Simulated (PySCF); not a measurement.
# One shape, several levels: C6H14 (2-methylpentane)

Wanted: a comparison of 4 runs (B3LYP/6-31G*, BHLYP/6-31G*, CAM-B3LYP/6-31G*, r2SCAN/6-31G*) of C6H14 (2-methylpentane). Input form: a Python script.

The results are computed with PySCF 2.14.0.

### Step 1. Starting point

The species is C6H14 (20 atoms), meant as a singlet with charge 0. As SMILES, `CCCC(C)C`. Geometry: relaxed at GFN2-xTB. This is a higher conformer, about 9 kJ/mol above the lowest found by a separate search.

Some bond lengths: C1–C2 1.525 Å, C2–C3 1.536 Å, C3–C4 1.534 Å, C4–C5 1.528 Å, C4–C6 1.526 Å, C1–H7 1.086 Å, C1–H8 1.088 Å, C1–H9 1.088 Å, C2–H10 1.092 Å, C2–H11 1.092 Å, C3–H12 1.092 Å, C3–H13 1.092 Å, C4–H14 1.097 Å, C5–H15 1.088 Å, C5–H16 1.088 Å, C5–H17 1.088 Å. Some angles: C1–C2–C3 113.2°, C2–C3–C4 114.6°, C3–C4–C5 109.7°, C3–C4–C6 112.4°, C5–C4–C6 109.8°, C1–C2–H10 108.1°, C1–C2–H11 109.5°, C3–C2–H10 109.2°, C3–C2–H11 109.5°, C2–C1–H7 111.3°.

### Step 2. A single-point energy at B3LYP/6-31G(d) (spherical functions) (run 1)

The input, run.py:

```python
from pyscf import gto, dft

system = gto.M(
    atom='''
C     -3.206185    -2.821588    -1.805425
C     -1.305309    -2.922443     0.358783
C      1.086422    -1.356408    -0.144092
C      1.141773     1.218231     1.184972
C      3.711554     2.470080     0.773465
C     -0.957127     2.970933     0.268511
H     -3.800617    -0.894294    -2.187509
H     -2.374630    -3.590858    -3.521580
H     -4.873452    -3.934051    -1.345391
H     -0.776054    -4.895695     0.654355
H     -2.203893    -2.269807     2.097993
H      2.733980    -2.422232     0.497452
H      1.300604    -1.066769    -2.176209
H      0.891044     0.902817     3.217580
H      4.023019     2.819056    -1.228964
H      5.229477     1.268327     1.464878
H      3.808157     4.267776     1.765571
H     -2.809097     2.205273     0.715110
H     -0.825716     3.242468    -1.765609
H     -0.793950     4.809202     1.176109
''',
    unit='bohr',
    verbose=4,
    max_memory=1860,
    basis='6-31g*',
)

mf = dft.RKS(system, xc='b3lyp')
mf.conv_tol = 1e-10
mf.grids.level = 5
mf.kernel()
if not mf.converged:
    mf = mf.newton().run(mf.mo_coeff, mf.mo_occ)

etot = mf.e_tot
print('Final energy', etot)
```

Command:

```
OMP_NUM_THREADS=1 python run.py
```

Output:

```text
PySCF version 2.14.0

[... 88 lines left out ...]
converged SCF energy = -237.074908605495
Final energy -237.0749086054949
```

It took 49 s on 1 thread of Intel Xeon at 2.70GHz, shared host; peak memory 0.63 GiB.

### Step 3. The energy at BHLYP/6-31G(d) (spherical functions) (run 2)

The input, job.py:

```python
# CCCC(C)C
from pyscf import gto, dft

mol = gto.M(
    atom=[
    ('C', (-1.696640, -1.493120, -0.955390)),
    ('C', (-0.690740, -1.546490, 0.189860)),
    ('C', (0.574910, -0.717780, -0.076250)),
    ('C', (0.604200, 0.644660, 0.627060)),
    ('C', (1.964070, 1.307110, 0.409300)),
    ('C', (-0.506490, 1.572150, 0.142090)),
    ('H', (-2.011200, -0.473240, -1.157580)),
    ('H', (-1.256600, -1.900200, -1.863540)),
    ('H', (-2.578920, -2.081810, -0.711950)),
    ('H', (-0.410670, -2.590690, 0.346270)),
    ('H', (-1.166250, -1.201130, 1.110210)),
    ('H', (1.446760, -1.281790, 0.263240)),
    ('H', (0.688250, -0.564510, -1.151600)),
    ('H', (0.471520, 0.477750, 1.702670)),
    ('H', (2.128890, 1.491780, -0.650340)),
    ('H', (2.767320, 0.671170, 0.775180)),
    ('H', (2.015190, 2.258410, 0.934300)),
    ('H', (-1.486510, 1.166980, 0.378420)),
    ('H', (-0.436950, 1.715840, -0.934320)),
    ('H', (-0.420140, 2.544920, 0.622370)),
],
    spin=0,
    charge=0,
    verbose=3,
    basis='6-31g*',
    max_memory=1860,
)

myscf = dft.RKS(mol, xc='bhandhlyp')
myscf.conv_tol = 1e-10
myscf.grids.level = 5
myscf.kernel()
if not myscf.converged:
    myscf = myscf.newton().run(myscf.mo_coeff, myscf.mo_occ)

e_final = myscf.e_tot
print('E = %.10f Eh' % e_final)
```

Command:

```
OMP_NUM_THREADS=1 python job.py
```

Output:

```text
converged SCF energy = -236.911609567453
E = -236.9116095675 Eh
```

Run time: 42 s. Hardware: 1 thread of Intel Xeon at 2.70GHz, shared host; peak memory 0.63 GiB.

Run 3 isn't shown in full; the table further down has it.

### Step 4. A single-point energy at r2SCAN/6-31G(d) (spherical functions) (run 4)

The input, calc.py:

```python
from pyscf import gto, dft

mol = gto.M(
    atom='''
C     -1.696640    -1.493120    -0.955390
C     -0.690740    -1.546490     0.189860
C      0.574910    -0.717780    -0.076250
C      0.604200     0.644660     0.627060
C      1.964070     1.307110     0.409300
C     -0.506490     1.572150     0.142090
H     -2.011200    -0.473240    -1.157580
H     -1.256600    -1.900200    -1.863540
H     -2.578920    -2.081810    -0.711950
H     -0.410670    -2.590690     0.346270
H     -1.166250    -1.201130     1.110210
H      1.446760    -1.281790     0.263240
H      0.688250    -0.564510    -1.151600
H      0.471520     0.477750     1.702670
H      2.128890     1.491780    -0.650340
H      2.767320     0.671170     0.775180
H      2.015190     2.258410     0.934300
H     -1.486510     1.166980     0.378420
H     -0.436950     1.715840    -0.934320
H     -0.420140     2.544920     0.622370
''',
    basis='6-31g*',
    spin=0,
    verbose=3,
    max_memory=1860,
)

calc0 = dft.RKS(mol)
calc0.xc = 'r2scan'
calc0.conv_tol = 1e-10
calc0.grids.level = 5
calc0.kernel()
if not calc0.converged:
    calc0 = calc0.newton().run(calc0.mo_coeff, calc0.mo_occ)

energy = calc0.e_tot
print('Final energy', energy)
```

Command:

```
OMP_NUM_THREADS=1 python calc.py
```

Output:

```text
converged SCF energy = -236.903703016851
Final energy -236.90370301685056
```

It took 73 s on 1 thread of Intel Xeon at 2.70GHz, shared host; peak memory 0.69 GiB.

### Step 5. All runs side by side

| run | level | energy (Eh) | dipole moment (D) | HOMO energy (eV) | LUMO energy (eV) | wall time |
| --- | --- | --- | --- | --- | --- | --- |
| 1 | B3LYP/6-31G* (spherical functions) | -237.074909 | 0.12 | -8.15 | 2.37 | 49 s |
| 2 | BHLYP/6-31G* (spherical functions) | -236.911610 | 0.12 | -9.71 | 3.56 | 42 s |
| 3 | CAM-B3LYP/6-31G* (spherical functions) | -236.916816 | 0.12 | -9.77 | 3.70 | 77 s |
| 4 | r2SCAN/6-31G* (spherical functions) | -236.903703 | 0.12 | -7.29 | 2.23 | 73 s |

### Step 6. What came out

| quantity | value |
| --- | --- |
| run 4: total energy | -236.90370 Eh |
| run 4: dipole moment | 0.12 D |
| run 4: HOMO energy | -7.29 eV |
| run 4: LUMO energy | 2.23 eV |
| run 4: HOMO–LUMO gap | 9.52 eV |

What this shows: The HOMO–LUMO gap runs from 9.52 eV (r2SCAN/6-31G*) to 13.47 eV (CAM-B3LYP/6-31G*). Totals of different functionals can't be ranked against each other. All runs together took 4 min, the longest 77 s.
